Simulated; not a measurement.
Input (B3LYP-D3(BJ)/def2-TZVP):

Input:
```yaml
crystal:
  periodic: [false, false, false]
  atoms:
    - {symbol: S, position_ang: [-0.01402208, 0.05466806, 1.64318960]}
    - {symbol: C, position_ang: [-0.00876617, 1.40594608, 0.25675546]}
    - {symbol: C, position_ang: [-0.01171034, -1.07746340, 0.34167663]}
    - {symbol: C, position_ang: [-0.00590574, 0.90696062, -0.94938707]}
    - {symbol: C, position_ang: [-0.00741824, -0.52695163, -0.89877634]}
    - {symbol: H, position_ang: [-0.00803378, 2.40534541, 0.65747370]}
    - {symbol: H, position_ang: [-0.01311640, -2.13062682, 0.59329522]}
    - {symbol: H, position_ang: [-0.00514747, -1.15935862, -1.78578664]}
basis:
  gaussian:
    orbitals: def2-TZVP
hamiltonian:
  xc: b3lyp
  dispersion: d3bj
total_charge: -1
relax: {f_tol: 0.002, max_steps: 150}
```

End of the output:

```
mean field: 0.88 GiB planned
mean field evaluation 96: about -15033.0710 eV, gradient 5.7e-2 eV
mean field -15033.07100165 eV, -552.4551695291 hartree, gradient 2.7e-5 eV, S^2 0.000000; 1 other end points of the search recorded, 0 dependent functions left out
the calculation of the forces begins
reference -15033.07123918 eV, -552.4551782583 hartree; 22, 22 occupied and 157, 157 virtual orbitals, 1123 factors
Total energy: -15033.45597085 eV, -552.4693168865 hartree
Atom 0 at    -0.013851     0.104691     1.584572 Å, force     0.000871     0.000108    -0.000509 eV/Å
Atom 1 at    -0.008613     1.383826     0.301580 Å, force    -0.000565    -0.000362    -0.000179 eV/Å
Atom 2 at    -0.011448    -1.093680     0.347681 Å, force    -0.000964     0.000235    -0.000195 eV/Å
Atom 3 at    -0.005509     0.917672    -0.974365 Å, force     0.000026    -0.000554     0.000620 eV/Å
Atom 4 at    -0.007352    -0.525927    -0.902776 Å, force     0.000860     0.000887     0.000618 eV/Å
Atom 5 at    -0.008535     2.399476     0.679103 Å, force    -0.000087    -0.000055    -0.000018 eV/Å
Atom 6 at    -0.013320    -2.144242     0.608749 Å, force    -0.000107     0.000306    -0.000544 eV/Å
Atom 7 at    -0.005491    -1.163297    -1.786105 Å, force    -0.000034    -0.000565     0.000207 eV/Å
Dipole moment:    -0.002636    -0.531104     0.706824 e Å
```

It need not be the lowest isomer of its formula. Whether it binds its extra electron was not tested at this geometry.
